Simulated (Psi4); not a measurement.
**PBE/def2-TZVP (sweep point 5) run of H3O+ (oxonium)**

Aim: the vertical ionisation energy of H3O+ (oxonium) at PBE/def2-TZVP (sweep point 5), from 2 runs. 

The calculation is run with Psi4 1.11.

4 further runs of the same task are left out: 4 set aside as unsound or not needed.

### Step 1. The molecule

H3O+: 4 atoms, total charge +1, spin state singlet. SMILES: `[OH3+]`. The shape is that of a GFN2-xTB optimisation.

Bond lengths: O1–H2 0.983 Å, O1–H3 0.983 Å, O1–H4 0.984 Å. Angles: H2–O1–H3 112.0°, H2–O1–H4 112.0°, H3–O1–H4 112.0°.

### Step 2. The energy at PBE/def2-TZVP (sweep point 5)

h3o.dat

```
memory 1600 mb

molecule {
  1 1
  O      0.37048081    -0.11531109    -0.10752542
  H      0.40483603     1.73748979     0.03112379
  H     -0.78123168    -0.69281139    -1.44692550
  H      0.00591484    -0.92936731     1.52334602
  units bohr
  symmetry c1
}

set {
  basis                def2-TZVP
  reference            rks
  puream               true
  scf_type             pk
  dft_radial_points    99
  dft_spherical_points 590
  d_convergence        1e-06
  e_convergence        1e-06
}

e_tot = energy("pbe")
```

Run with:

```console
$ psi4 -i h3o.dat -o h3o.out -n 1
```

h3o.out:

```text
[...]
  Running in c1 symmetry.
[...]
  Nuclear repulsion =   13.886771319558083
[...]
  Multiplicity = 1
[...]
  Nalpha       = 5
  Nbeta        = 5
[...]
    Number of basis functions: 49
[...]
   @RKS iter   1:   -76.54734660418129    2.22590e-01   1.19558e-02 DIIS/ADIIS
[...]
   @RKS iter   6:   -76.65142751120253   -1.41802e-07   6.80684e-07 DIIS
[...]
    Orbital Energies [Eh]
    ---------------------
    Doubly Occupied:
       1A    -19.183311     2A     -1.360877     3A     -0.881453
       4A     -0.881352     5A     -0.685650
[...]
  @RKS Final Energy:   -76.65142751120253
   => Energetics <=
    Nuclear Repulsion Energy =             13.8867713195580826
    One-Electron Energy =                -128.4366149149471426
    Two-Electron Energy =                  47.2254993892470623
    DFT Exchange-Correlation Energy =      -9.3270833050605315
    Empirical Dispersion Energy =           0.0000000000000000
    VV10 Nonlocal Energy =                  0.0000000000000000
    Total Energy =                        -76.6514275112025274
[...]
 Multipole Moments:
 ------------------------------------------------------------------------------------
     Multipole            Electronic (a.u.)      Nuclear  (a.u.)        Total (a.u.)
 ------------------------------------------------------------------------------------
 L = 1.  Multiply by 2.5417464519 to convert [e a0] to [Debye]
 Dipole X            :          0.0068937           -0.6180902           -0.6111965
 Dipole Y            :         -0.0021492            0.1923788            0.1902296
 Dipole Z            :         -0.0019973            0.1793975            0.1774002
 Magnitude           :                                                    0.6642434
[...]
```

It took 2.5 s on 1 thread of AMD EPYC 9R45 (Zen 5), shared host; peak memory 0.54 GiB.

### Step 3. Doublet [H3O]2+ at the same level

input.in

```
memory 1.6 GB

molecule mol {
  2 2
  O      0.37048081    -0.11531109    -0.10752542
  H      0.40483603     1.73748979     0.03112379
  H     -0.78123168    -0.69281139    -1.44692550
  H      0.00591484    -0.92936731     1.52334602
  units au
  symmetry c1
}

set reference uks
set puream true
set scf_type pk
set dft_radial_points 99
set dft_spherical_points 590
set d_convergence 1e-06
set e_convergence 1e-06
set maxiter 150

e_tot, wfn = energy("pbe/def2-TZVP", return_wfn=True)
```

Run with:

```console
$ psi4 -i input.in -o input.out -n 1
```

input.out:

```text
[...]
  Running in c1 symmetry.
[...]
  Nuclear repulsion =   13.886771319558083
[...]
  Multiplicity = 2
[...]
  Nalpha       = 5
  Nbeta        = 4
[...]
    Number of basis functions: 49
[...]
   @UKS iter   1:   -75.73029965513504    1.03964e+00   3.05400e-03 ADIIS/DIIS
[...]
   @UKS iter   7:   -75.73971521880503   -1.80266e-08   1.97440e-07 DIIS
[...]
   @S^2 Observed:                7.522489244E-01
[...]
    Orbital Energies [Eh]
    ---------------------
    Alpha Occupied:
       1A    -19.783580     2A     -1.896481     3A     -1.377456
       4A     -1.377349     5A     -1.286541
    Alpha Virtual:
       6A     -0.641942     7A     -0.564952     8A     -0.564802
       9A     -0.309290    10A     -0.309288    11A     -0.308155
      12A     -0.244157    13A     -0.082814    14A     -0.082773
      15A     -0.040389    16A      0.240150    17A      0.240203
      18A      0.626933    19A      0.717748    20A      0.717774
      21A      0.800088    22A      1.006818    23A      1.006833
      24A      1.079499    25A      1.348748    26A      1.395270
[...]
  @UKS Final Energy:   -75.73971521880503
   => Energetics <=
    Nuclear Repulsion Energy =             13.8867713195580826
    One-Electron Energy =                -122.8408452839579184
    Two-Electron Energy =                  42.1535896448854146
    DFT Exchange-Correlation Energy =      -8.9392308992906031
    Empirical Dispersion Energy =           0.0000000000000000
    VV10 Nonlocal Energy =                  0.0000000000000000
    Total Energy =                        -75.7397152188050313
[...]
 Multipole Moments:
 ------------------------------------------------------------------------------------
     Multipole            Electronic (a.u.)      Nuclear  (a.u.)        Total (a.u.)
 ------------------------------------------------------------------------------------
 L = 1.  Multiply by 2.5417464519 to convert [e a0] to [Debye]
 Dipole X            :          0.0422513           -0.6180902           -0.5758390
 Dipole Y            :         -0.0132813            0.1923788            0.1790976
 Dipole Z            :         -0.0121585            0.1793975            0.1672390
 Magnitude           :                                                    0.6258077
[...]
```

Run time: 3.9 s. Hardware: 1 thread of AMD EPYC 9R45 (Zen 5), shared host; peak memory 0.54 GiB.

### Step 4. Summary of results

Level: PBE/def2-TZVP (sweep point 5).

| quantity | value |
| --- | --- |
| singlet H3O+: total energy | -76.65143 Eh |
| singlet H3O+: HOMO energy | -18.66 eV |
| singlet H3O+: LUMO energy | -8.17 eV |
| singlet H3O+: HOMO–LUMO gap | 10.49 eV |
| doublet [H3O]2+: total energy | -75.73972 Eh |
| doublet [H3O]2+: HOMO energy (highest over α and β) | -35.01 eV |
| doublet [H3O]2+: LUMO energy (lowest over α and β) | -30.76 eV |
| doublet [H3O]2+: ⟨S²⟩ | 0.752 |
| vertical ionisation energy (to the doublet dication) | 24.809 eV |

**Reading.** The vertical ionisation energy comes to 24.81 eV (2394 kJ/mol). −ε(HOMO) before ionisation, 18.66 eV, is 6.15 eV below this ionisation energy.
